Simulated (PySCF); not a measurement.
Isomers of C3H4F2, mass 78.028 u with the commonest isotopes. Method: PBE0-D3(BJ)/def2-SVP geometry optimisation, gas phase in PySCF. One conformer each, none proved a minimum here; rigid rotors.

Question: Order these by dipole moment, largest first.
A. `C/C(F)=C\F`
B. `[CH2:1]=[CH:2][CH:3]([F:4])[F:5]` with C1–C2–C3–F4 7°
C. `[CH2:1]=[C:2]([F:3])[CH2:4][F:5]` with C1–C2–C4–F5 0°
D. `[F:1]/[CH:2]=[CH:3]/[CH2:4][F:5]` with C2–C3–C4–F5 0°

Answer: B (1.99 D), D (1.60 D), A (0.65 D), C (0.45 D).

Question: Order these by rotational constant A, largest first.
A. `[CH2:1]=[CH:2][CH:3]([F:4])[F:5]` with C1–C2–C3–F4 7°
B. `[CH2:1]=[C:2]([F:3])[CH2:4][F:5]` with C1–C2–C4–F5 0°
C. `FC1(CC1)F`
D. `[F:1]/[CH:2]=[CH:3]/[CH2:4][F:5]` with C2–C3–C4–F5 0°

Answer: D (16178 MHz), B (9557 MHz), A (8981 MHz), C (7255 MHz).

Question: Order these by rotational constant B, smallest first.
A. `C/C(F)=C\F`
B. `FC1(F)CC1`
C. `[CH2:1]=[CH:2][CH:3]([F:4])[F:5]` with C1–C2–C3–F4 7°
D. `[F:1]/[CH:2]=[CH:3]/[CH2:4][F:5]` with C2–C3–C4–F5 0°

Answer: D (2574 MHz), A (3812 MHz), C (4216 MHz), B (5604 MHz).

```tsv
SMILES	point group	Ia (u·Å²)	Ib (u·Å²)	Ic (u·Å²)	κ	μa (D)	μb (D)	μc (D)
F/C=C/CF	Cs	31.24	196.35	224.40	-0.95	0.87	1.34	0.01
C=CC(F)F	C1	56.27	119.87	161.70	-0.63	1.49	0.63	1.17
C/C(F)=C\F	Cs	55.88	132.59	185.29	-0.66	0.24	0.60	0.00
FC1(F)CC1	C2v	69.66	90.18	118.53	-0.10	1.99	0.01	0.00
C=C(F)CF	Cs	52.88	132.03	181.71	-0.69	0.03	0.45	0.01
```

Time and hardware: 5 timed runs behind this (PBE0-D3(BJ)/def2-SVP geometry optimisation; inputs of 9 atoms) took 12 to 24 s of wall time each (median 19 s), on one thread of Arm Neoverse V1 or Intel Xeon 6975P-C (where recorded). Some hosts were shared, so the times are rough.
